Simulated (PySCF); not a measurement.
We consider diamond-structure Si, described by PBE0 (GTH pseudopotentials, Gaussian basis; PySCF).

The same calculation (at the measured cell, 20.013 Å³/atom) with different numerical settings; throughout: k mesh 2×2×2:

```json
[
 {"run": "1", "basis": "DZ", "gap on the mesh (eV)": "2.451", "total energy (eV/atom)": "-105.9086", "rough time": "90 core-s"},
 {"run": "2", "basis": "TZ", "gap on the mesh (eV)": "2.435", "total energy (eV/atom)": "-106.0463", "rough time": "5 core-min"},
 {"run": "3", "basis": "QZ", "gap on the mesh (eV)": "2.434", "total energy (eV/atom)": "-106.0942", "rough time": "10 core-min"}
]
```

In the column total energy (eV/atom) the first row differs from the last by +0.1856 and the next to last by +0.0479.

The last row is no converged limit: only the basis is varied. The 2×2×2 mesh is too coarse for exact exchange and misses the true conduction-band minimum, so these gaps lie well above PBE0's converged gap for Si.
